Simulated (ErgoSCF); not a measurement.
**UBPW91(Ergo)/STO-3G run of AlH2F (SMILES [H][Al]([H])[F])**

Aim: the vertical ionisation energy of AlH2F at UBPW91(Ergo)/STO-3G, from 2 runs. 

The results are computed with ErgoSCF 3.8.

6 further runs of the same task are left out: 2 that didn't finish, 4 set aside as unsound or not needed.

### 1 The system as given

AlH2F: 4 atoms, total charge 0, spin state singlet. As SMILES, `[H][Al]([H])[F]`. The shape comes from GFN2-xTB, which is rough for such elements, and wasn't checked as a minimum.

Bond lengths: Al1–F4 1.642 Å, Al1–H2 1.528 Å, Al1–H3 1.528 Å. Angles: H2–Al1–F4 119.2°, H3–Al1–F4 119.2°, H2–Al1–H3 121.7°.

### 2 A single-point energy at UBPW91(Ergo)/STO-3G

Contents of ergo.in:

```
# single point, AlFH2
set_nthreads(1)
molecule_inline Angstrom
Al 0.019600 0.032680 0.000940
H  1.546910 -0.017870 0.014080
H  -0.738990 1.358820 -0.019420
F  -0.827520 -1.373630 0.004400
EOF
scf.starting_guess_disturbance = 0.05
basis = "STO-3G"
scf.output_mulliken_pop = 1
scf.max_number_of_iterations = 100
scf.use_diagonalization = 1
XC.type = "LMG"
use_6_d_functions = 1
tmpdir = "."
scf.force_unrestricted = 1
scf.convergence_threshold = 1e-06
run "BPW91"
```

Launch:

```bash
$ ergo ergo.in
```

Output:

```text
[...]
INMA  use_6_d_functions := 1
[...]
INSC Energy   1 =       -296.20052645288
[...]
INDE E_LUMO =          0.13966952547
[...]
INSC Energy  25 =       -339.08384760786  ( diff     -0.000000000066279 )
[...]
RESC CONVERGED after  25 iterations.
RESC FINAL ENERGY:       -339.08384760786
RESC FINAL <S2> =          0.00000000002
[...]
INSC SCF: dipole_moment_x [atomic units] =      -0.02077881
INSC SCF: dipole_moment_y [atomic units] =      -0.03418583
INSC SCF: dipole_moment_z [atomic units] =       0.00251622
[...]
```

Wall time 4.8 s (1 thread of Intel Xeon at 2.50GHz (Skylake/Cascade Lake), shared host); peak memory 0.27 GiB.

### 3 The doublet cation

Contents of job.ego:

```
set_nthreads("env")
molecule_inline Angstrom
Al     0.019600     0.032680     0.000940
H      1.546910    -0.017870     0.014080
H     -0.738990     1.358820    -0.019420
F     -0.827520    -1.373630     0.004400
EOF
scf.starting_guess_disturbance = 0.05
scf.convergence_threshold = 1e-06
spin_polarization = 1
scf.use_diagonalization = 1
tmpdir = "."
charge = 1
XC.type = "LMG"
use_6_d_functions = 1
scf.max_number_of_iterations = 100
scf.output_mulliken_pop = 1
basis = "STO-3G"
run "BPW91"
```

Launch:

```bash
$ ergo job.ego
```

Output:

```text
[...]
INMA  use_6_d_functions := 1
[...]
INSC Energy   1 =       -288.19042303527
[...]
INDE E_LUMO =         -0.45244174980
[...]
INSC Energy  48 =       -338.80226719660  ( diff     -0.000000000040586 )
[...]
RESC CONVERGED after  48 iterations.
RESC FINAL ENERGY:       -338.80226719660
RESC FINAL <S2> =          0.75723272242
[...]
INSC SCF: dipole_moment_x [atomic units] =      -0.10017557
INSC SCF: dipole_moment_y [atomic units] =      -0.16656005
INSC SCF: dipole_moment_z [atomic units] =       0.00345634
[...]
```

Wall time 8.7 s (1 thread of Intel Xeon at 2.50GHz (Skylake/Cascade Lake), shared host); peak memory 0.26 GiB.

### 4 Results

At UBPW91(Ergo)/STO-3G:

```
                                          quantity          value
                       singlet AlH2F: total energy  -339.08385 Eh
                      singlet AlH2F: dipole moment         0.10 D
                      doublet cation: total energy  -338.80227 Eh
                              doublet cation: ⟨S²⟩          0.757
vertical ionisation energy (to the doublet cation)       7.662 eV
```

**Reading.** The vertical ionisation energy comes to 7.66 eV (739 kJ/mol). In a minimal basis such a difference can be off by several eV, whatever the method. Mulliken charges (singlet AlH2F) run from -0.24 on F4 to +0.72 on Al1; they depend strongly on the basis. Mulliken charges (doublet cation) run from -0.01 on H3 to +1.00 on Al1.
